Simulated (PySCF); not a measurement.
A species of formula C5H4 has this rotational fingerprint, computed with PBE0-D3(BJ)/def2-SVP geometry optimisation, gas phase in PySCF 2.14.0:

```
Rotational constants : A = 26192, B = 2590, C = 2397 MHz
Dipole components    : |μa| = 0.72 D, |μb| = 0.01 D, |μc| = 0.00 D
Inertial defect      : -3.54 u·Å²
κ                    : -0.98
```

Question: Which candidate fits, each taken in the one conformer that was computed?
A. `C(C=C=C)#C`
B. `C#CC#CC`
C. `C#CC1C=C1`
D. `C#CCC#C`
E. `C#CC1=CC1`

Answer: A. It is C#CC=C=C, a near-prolate asymmetric top, point group Cs. The candidates at the same level (rigid rotor, commonest isotopes):

```json
{"SMILES": "C#CC#CC", "A (MHz)": "158024", "B (MHz)": "2027", "C (MHz)": "2027", "μa (D)": "1.29", "μb (D)": "0.00", "μc (D)": "0.00", "Δ (u·Å²)": "-3.20", "point group": "C3v", "rotor": "prolate symmetric top"}
{"SMILES": "C#CC1C=C1", "A (MHz)": "19942", "B (MHz)": "3409", "C (MHz)": "3296", "μa (D)": "1.13", "μb (D)": "0.00", "μc (D)": "0.31", "Δ (u·Å²)": "-20.27", "point group": "Cs", "rotor": "near-prolate asymmetric top"}
{"SMILES": "C#CC1=CC1", "A (MHz)": "23824", "B (MHz)": "3217", "C (MHz)": "2890", "μa (D)": "0.03", "μb (D)": "0.34", "μc (D)": "0.00", "Δ (u·Å²)": "-3.42", "point group": "Cs", "rotor": "near-prolate asymmetric top"}
{"SMILES": "C#CC=C=C", "A (MHz)": "26192", "B (MHz)": "2590", "C (MHz)": "2397", "μa (D)": "0.72", "μb (D)": "0.01", "μc (D)": "0.00", "Δ (u·Å²)": "-3.54", "point group": "Cs", "rotor": "near-prolate asymmetric top"}
{"SMILES": "C#CCC#C", "A (MHz)": "19267", "B (MHz)": "2830", "C (MHz)": "2506", "μa (D)": "0.00", "μb (D)": "0.54", "μc (D)": "0.00", "Δ (u·Å²)": "-3.13", "point group": "C2v", "rotor": "near-prolate asymmetric top"}
```

`C#CCC#C` has A 26 % too low; `C#CC1=CC1` has B 24 % too high; `C#CC1C=C1` has C 38 % too high; `C#CC#CC` has A 503 % too high. In the right answer the mirror of this Cs structure is the ab plane, so μc vanishes by symmetry. No structure here is proved a minimum.

Run times: 5 timed runs behind this (PBE0-D3(BJ)/def2-SVP geometry optimisation; inputs of 9 atoms) took 9.5 to 25 s of wall time each (median 15 s), on one thread of various Arm Neoverse processors (where recorded). Some hosts were shared, so the times are rough.
